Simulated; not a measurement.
For C (R-3m, No. 166, a stacking of graphite layers other than the usual one; 8 atoms in the primitive cell, a and c given for the larger hexagonal cell; start mp-569416), PBE-D3(BJ) (PAW) gives:

- lattice constant a = 2.465 Å
- lattice parameter c = 41.020 Å

What does r²SCAN+rVV10 (plane waves, PAW) give for the same quantities?


- lattice constant a: 2.455 Å (falls by 0.4 %)
- lattice parameter c: 40.634 Å (drops by 0.9 %)

Changes are worked out from the printed values.

Unless a cell is named, each level is at its own relaxed cell (PBE-D3(BJ) 8.99, r²SCAN+rVV10 8.84 Å³/atom).

Caveats: the relaxation could not lower the start's symmetry, so the cell can be a saddle point above a distorted one (PBE-D3(BJ), r²SCAN+rVV10). The program's density-functional and Hartree–Fock values are scalar-relativistic unless marked +SOC, with PAW data made under PBE.

A start named mp-… is a Materials Project structure, which need not be a measured phase.
